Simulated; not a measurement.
Input file:

```yaml
crystal:
  periodic: [false, false, false]
  atoms:
    - {symbol: Al, position_ang: [0.000000, -0.027028, 0.585493]}
    - {symbol: N, position_ang: [0.000000, 0.032206, -1.027393]}
    - {symbol: H, position_ang: [0.000000, 0.114133, 2.455171]}
    - {symbol: H, position_ang: [0.000000, -0.119312, -2.013270]}
basis:
  gaussian: {orbitals: cc-pVDZ}
hamiltonian: {xc: {name: r2SCAN}}
```

```sh
$ dft run in.yaml --threads 1 --pin off --events-out ev --progress --plain --max-ram 2393MiB
```

Output:

```
404 factors; integrals over basis functions are off by at most 1.3e-3 eV
mean field evaluation 1: about -8102.2642 eV, gradient 7.5e1 eV
mean field evaluation 2: about -7978.3278 eV, gradient 1.5e2 eV
mean field evaluation 4: about -8113.9740 eV, gradient 2.1e1 eV
mean field evaluation 8: about -8115.6196 eV, gradient 2.4e-1 eV
mean field evaluation 16: about -8115.6167 eV, gradient 9.1e-6 eV
mean field -8115.61668014 eV, -298.2434120326 hartree, gradient 7.4e-6 eV, S^2 0.000000; 0 other end points of the search recorded, 0 dependent functions left out
reference -8115.61669001 eV, -298.2434123954 hartree; 11, 11 occupied and 31, 31 virtual orbitals, 404 factors
Total energy: -8115.61669001 eV, -298.2434123954 hartree
```

Ran on 1 thread of Arm Neoverse V1, shared host: 1.3 s wall, 0.21 GiB peak host memory.
